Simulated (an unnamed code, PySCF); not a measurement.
Molecule: sulfur dioxide, SO2, charge 0, multiplicity 1. 
Geometry from a B3LYP-D3(BJ)/def2-TZVP (unnamed code) optimisation:
```
S
O 1 1.4386
O 1 1.4386 2 118.87
```
Charge 0, spin multiplicity 1.

Total electronic energies in hartree. Correlated levels leave the core frozen unless marked. Spin-orbit coupling is left out. No relativistic terms. CBS marks a two-point X^-3 extrapolation of the correlation energy; Hartree-Fock from the larger set.

The Hartree-Fock reference is unstable (checked in the largest basis), which strains HF and MP2. 

```
level                                                program  energy (Eh)
--------------------------------------------  --------------  -----------
HF/cc-pVTZ                                           unnamed   -547.28654
PBE/def2-TZVPD                                       unnamed   -548.40505
BLYP-D3(BJ)/def2-TZVPD                       unnamed + dftd3   -548.71455
BLYP-D4/def2-TZVPD                           unnamed + dftd4   -548.71518
revPBE-D3(BJ)/def2-TZVPD                     unnamed + dftd3   -548.60855
revPBE/def2-TZVPD                                    unnamed   -548.60492
TPSS/def2-TZVPD                                        PySCF   -548.75583
r2SCANh/def2-TZVPD                                   unnamed   -548.60098
PW6B95/def2-TZVPD                                      PySCF   -549.19571
HSE06-D3(BJ)/def2-TZVPD                      unnamed + dftd3   -548.40183
HSE06-D4/def2-TZVPD                          unnamed + dftd4   -548.40218
B2GP-PLYP-D3(BJ)/def2-TZVPD                  unnamed + dftd3   -548.42792
RPA@PBE/cc-pV(T+d)Z                                  unnamed   -548.24100
RPA@PBE/cc-pV(Q+d)Z                                  unnamed   -548.35122
MP2/aug-cc-pV(T+d)Z                                  unnamed   -547.97942
MP2/CBS(aug-cc-pV(T+d)Z,aug-cc-pV(Q+d)Z)             unnamed    -548.0726
RI-MP2/cc-pV(Q+d)Z                                   unnamed   -548.03062
RI-MP2/CBS(aug-cc-pV(T+d)Z,aug-cc-pV(Q+d)Z)          unnamed    -548.0724
RI-MP2/CBS(cc-pV(T+d)Z,cc-pV(Q+d)Z)                  unnamed    -548.0695
CCSD/cc-pwCVTZ                                       unnamed   -547.96768
CCSD/aug-cc-pV(Q+d)Z                                 unnamed   -548.02444
CCSD(T)/cc-pV(Q+d)Z                                  unnamed   -548.05551
CCSD(T)/CBS(aug-cc-pV(T+d)Z,aug-cc-pV(Q+d)Z)         unnamed    -548.0938
```

Totals of different functionals don't rank their quality; only differences between species are comparable.
